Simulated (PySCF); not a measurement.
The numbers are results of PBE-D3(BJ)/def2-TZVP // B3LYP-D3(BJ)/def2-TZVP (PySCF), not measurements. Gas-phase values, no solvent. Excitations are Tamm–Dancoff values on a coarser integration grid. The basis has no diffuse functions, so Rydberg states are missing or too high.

Reference species (SMILES): `FC(F)F` (neutral, multiplicity 1).

| Property | Result |
|---|---|
| S1 excitation (TDA) | 10.86 eV |
| S1 oscillator strength | 0.000 |

Changed species: `F[C](F)(F)[GeH3]` (X = germyl; the reference has X = H).

**Question.** What does the change do to the S1 excitation (TDA) and S1 oscillator strength?

**Answer.** the S1 excitation (TDA) falls by 3.12 eV, to 7.74 eV; the S1 oscillator strength stays essentially unchanged.
